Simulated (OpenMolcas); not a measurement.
# C5H8 (cis-1,3-Pentadiene): levels of theory compared

Aim: a comparison of 3 runs (MP2/ANO-XS-MB, MP2/ANO-XS-VDZ, MP2/ANO-XS-VDZP) of C5H8 (cis-1,3-Pentadiene). 

Program for the calculation: OpenMolcas 26.06.

## 1. The system as given

The species is C5H8 (13 atoms), typed as a singlet with charge 0. As SMILES, `C=C/C=C\C`. Geometry: relaxed at GFN2-xTB.

Bond lengths: C1–C2 1.329 Å, C2–C3 1.446 Å, C3–C4 1.334 Å, C4–C5 1.497 Å, C1–H6 1.078 Å, C1–H7 1.077 Å, C2–H8 1.081 Å, C3–H9 1.083 Å, C4–H10 1.082 Å, C5–H11 1.087 Å, C5–H12 1.090 Å, C5–H13 1.090 Å. Some angles: C1–C2–C3 123.3°, C2–C3–C4 125.3°, C3–C4–C5 125.4°, C1–C2–H8 119.8°, C3–C2–H8 116.9°, C2–C1–H6 121.5°, C2–C1–H7 122.1°, C2–C3–H9 115.5°, C4–C3–H9 119.2°, C3–C4–H10 118.7°.

## 2. The energy at MP2/ANO-XS-MB (DKH2) (run 1)

job.inp

```
* C5H8 MP2

&GATEWAY
  Coord
  13
  angstrom
  C       -0.052630       1.206930      -2.120810
  C        0.193450       0.555150      -0.988710
  C       -0.846290       0.078050      -0.104550
  C       -0.643410      -0.576060       1.040590
  C        0.694560      -0.930860       1.610250
  H       -1.059680       1.417030      -2.443220
  H        0.737330       1.555830      -2.763670
  H        1.214730       0.360270      -0.691550
  H       -1.860250       0.281250      -0.424610
  H       -1.501670      -0.885630       1.621460
  H        0.582560      -1.475440       2.544040
  H        1.282130      -0.033670       1.805000
  H        1.259170      -1.552860       0.915790
  Basis=ANO-XS-MB
  Group=NoSym

&SEWARD
  Relativistic=R02E00

&SCF
  PrOrbitals=0

&MBPT2
  Frozen=5
```

Started as:

```bash
$ export MOLCAS_MEM=1860
$ pymolcas job.inp > job.log
```

Standard output:

```text
--- Start Module: gateway ---

                                              &GATEWAY

                       available to each process: 1.9 GB of memory, 1 thread

++    Symmetry information:
      ---------------------

                    Character Table for C1

                             E
                    a        1  x, y, xy, Rz, z, xz, Ry, yz, Rx, I
--

++    Basis set information:
      ----------------------

      Basis set label: C.ANO-XS...2S1P.

      Electronic valence basis set:
      ------------------
      Associated Effective Charge   6.000000 au
      Associated Actual Charge      6.000000 au
      Nuclear Model: Finite nucleus - Gaussian distribution
        Gaussian exponent, Xi/bohr**(-2):  6.80775E+08

[... 172 lines left out ...]
      Nuclear repulsion energy =  157.12887945
[... 41 lines left out ...]
                                   SCF        iterations: Energy and convergence statistics
[... 18 lines left out ...]
 *                                             SCF/KS-DFT Program, Final results                                             *
[... 74 lines left out ...]
      Dipole Moment (debye):
[... 33 lines left out ...]
      Nuclear repulsion energy =  157.12887945
[... 34 lines left out ...]
       Second-order correlation energy      =       -0.2423046677 a.u.
[... 1 line left out ...]
       Total energy                         =     -193.7090317632 a.u.
       Reference weight ( Cref**2 )         =        0.89581

::    Total MBPT2 energy                             -193.7090317632

       Zeroth-order energy (E0)             =       21.5159143606 a.u.

       Shanks-type energy S1(E)             =     -193.7093051704 a.u.

       Data processing and timing information:

       Section                                              time(sec)
                                                          CPU  Elapsed

      Input data processing                              0.02      0.04
      Transformation of integrals                        0.02      0.01
      MBPT2 calculations (BJAI)                          0.00      0.00
      Total MBPT2 calculations                           0.04      0.05

--- Stop Module: mbpt2 /rc=_RC_ALL_IS_WELL_ ---

.##################.
.# Happy landing! #.
.##################.

    Timing: Wall=1.88 User=1.46 System=0.41
```

Run time: 2.1 s. Hardware: 1 thread of Arm Neoverse V1, shared host; peak memory 0.37 GiB.

## 3. The energy at MP2/ANO-XS-VDZ (DKH2) (run 2)

job.inp

```
&GATEWAY
 COORD
 13
 angstrom
 C       -0.052630       1.206930      -2.120810
 C        0.193450       0.555150      -0.988710
 C       -0.846290       0.078050      -0.104550
 C       -0.643410      -0.576060       1.040590
 C        0.694560      -0.930860       1.610250
 H       -1.059680       1.417030      -2.443220
 H        0.737330       1.555830      -2.763670
 H        1.214730       0.360270      -0.691550
 H       -1.860250       0.281250      -0.424610
 H       -1.501670      -0.885630       1.621460
 H        0.582560      -1.475440       2.544040
 H        1.282130      -0.033670       1.805000
 H        1.259170      -1.552860       0.915790
 BASIS
 ANO-XS-VDZ
 GROUP
 NoSym

&SEWARD
 RELATIVISTIC
 R02E00

&SCF
 PRORBITALS
 0

&MBPT2
 FROZEN
 5
```

Started as:

```bash
$ export MOLCAS_MEM=1860
$ pymolcas job.inp > job.log
```

Standard output:

```text
--- Start Module: gateway ---

                                              &GATEWAY

                       available to each process: 1.9 GB of memory, 1 thread

++    Symmetry information:
      ---------------------

                    Character Table for C1

                             E
                    a        1  x, y, xy, Rz, z, xz, Ry, yz, Rx, I
--

++    Basis set information:
      ----------------------

      Basis set label: C.ANO-XS...3S2P.

      Electronic valence basis set:
      ------------------
      Associated Effective Charge   6.000000 au
      Associated Actual Charge      6.000000 au
      Nuclear Model: Finite nucleus - Gaussian distribution
        Gaussian exponent, Xi/bohr**(-2):  6.80775E+08

[... 173 lines left out ...]
      Nuclear repulsion energy =  157.12887945
[... 41 lines left out ...]
                                   SCF        iterations: Energy and convergence statistics
[... 19 lines left out ...]
 *                                             SCF/KS-DFT Program, Final results                                             *
[... 74 lines left out ...]
      Dipole Moment (debye):
[... 34 lines left out ...]
      Nuclear repulsion energy =  157.12887945
[... 37 lines left out ...]
       Second-order correlation energy      =       -0.4363936992 a.u.
[... 1 line left out ...]
       Total energy                         =     -194.3898510713 a.u.
       Reference weight ( Cref**2 )         =        0.84480

::    Total MBPT2 energy                             -194.3898510713

       Zeroth-order energy (E0)             =       26.0687056895 a.u.

       Shanks-type energy S1(E)             =     -194.3907183381 a.u.

       Data processing and timing information:

       Section                                              time(sec)
                                                          CPU  Elapsed

      Input data processing                              0.02      0.03
      Transformation of integrals                        0.05      0.08
      MBPT2 calculations (BJAI)                          0.00      0.00
      Total MBPT2 calculations                           0.07      0.11

--- Stop Module: mbpt2 /rc=_RC_ALL_IS_WELL_ ---

.##################.
.# Happy landing! #.
.##################.

    Timing: Wall=2.86 User=2.20 System=0.65
```

It took 3.3 s on 1 thread of Arm Neoverse V1, shared host; peak memory 0.4 GiB.

## 4. The energy at MP2/ANO-XS-VDZP (DKH2) (run 3)

job.input

```
>>> EXPORT MOLCAS_PRINT=2

&GATEWAY
  COORD
  13
  angstrom
  C       -0.052630       1.206930      -2.120810
  C        0.193450       0.555150      -0.988710
  C       -0.846290       0.078050      -0.104550
  C       -0.643410      -0.576060       1.040590
  C        0.694560      -0.930860       1.610250
  H       -1.059680       1.417030      -2.443220
  H        0.737330       1.555830      -2.763670
  H        1.214730       0.360270      -0.691550
  H       -1.860250       0.281250      -0.424610
  H       -1.501670      -0.885630       1.621460
  H        0.582560      -1.475440       2.544040
  H        1.282130      -0.033670       1.805000
  H        1.259170      -1.552860       0.915790
  BASIS = ANO-XS-VDZP
  GROUP = NoSym

&SEWARD
  RELATIVISTIC = R02E00

&SCF
  PRORBITALS = 0

&MBPT2
  FROZEN = 5
```

Started as:

```bash
$ export MOLCAS_MEM=1860
$ pymolcas job.input > job.log
```

Standard output:

```text
--- Start Module: gateway ---

                                              &GATEWAY

                       available to each process: 1.9 GB of memory, 1 thread

++    Symmetry information:
      ---------------------

                    Character Table for C1

                             E
                    a        1  x, y, xy, Rz, z, xz, Ry, yz, Rx, I
--

++    Basis set information:
      ----------------------

      Basis set label: C.ANO-XS...3S2P1D.

      Electronic valence basis set:
      ------------------
      Associated Effective Charge   6.000000 au
      Associated Actual Charge      6.000000 au
      Nuclear Model: Finite nucleus - Gaussian distribution
        Gaussian exponent, Xi/bohr**(-2):  6.80775E+08

[... 175 lines left out ...]
      Nuclear repulsion energy =  157.12887945
[... 41 lines left out ...]
                                   SCF        iterations: Energy and convergence statistics
[... 20 lines left out ...]
 *                                             SCF/KS-DFT Program, Final results                                             *
[... 74 lines left out ...]
      Dipole Moment (debye):
[... 34 lines left out ...]
      Nuclear repulsion energy =  157.12887945
[... 38 lines left out ...]
       Second-order correlation energy      =       -0.6755135246 a.u.
[... 1 line left out ...]
       Total energy                         =     -194.7119339923 a.u.
       Reference weight ( Cref**2 )         =        0.80377

::    Total MBPT2 energy                             -194.7119339923

       Zeroth-order energy (E0)             =       26.2565214690 a.u.

       Shanks-type energy S1(E)             =     -194.7140117806 a.u.

       Data processing and timing information:

       Section                                              time(sec)
                                                          CPU  Elapsed

      Input data processing                              0.02      0.03
      Transformation of integrals                        0.56      0.64
      MBPT2 calculations (BJAI)                          0.00      0.00
      Total MBPT2 calculations                           0.58      0.67

--- Stop Module: mbpt2 /rc=_RC_ALL_IS_WELL_ ---

.##################.
.# Happy landing! #.
.##################.

    Timing: Wall=12.97 User=10.00 System=2.96
```

Wall time 13 s (1 thread of Arm Neoverse V1, shared host); peak memory 0.65 GiB.

## 5. All runs side by side

| run | level | energy (Eh) | dipole moment (D) of the reference | HOMO energy (eV) | LUMO energy (eV) | wall time |
| --- | --- | --- | --- | --- | --- | --- |
| 1 | MP2/ANO-XS-MB (DKH2) | -193.709032 | 0.43 | -11.32 | 1.01 | 2.1 s |
| 2 | MP2/ANO-XS-VDZ (DKH2) | -194.389851 | 0.43 | -8.46 | 3.11 | 3.3 s |
| 3 | MP2/ANO-XS-VDZP (DKH2) | -194.711934 | 0.41 | -8.42 | 3.28 | 13 s |

## 6. What came out

| quantity | value |
| --- | --- |
| run 3: total energy | -194.71193 Eh |
| run 3: dipole moment (mean-field density) | 0.41 D |
| run 3: HOMO energy (Hartree–Fock orbitals) | -8.42 eV |
| run 3: LUMO energy (Hartree–Fock orbitals) | 3.28 eV |
| run 3: HOMO–LUMO gap (Hartree–Fock orbitals) | 11.70 eV |
| run 3: correlation energy (5 core orbitals frozen) | -675.5 mEh |

In words: All runs together took 19 s, the longest 13 s.
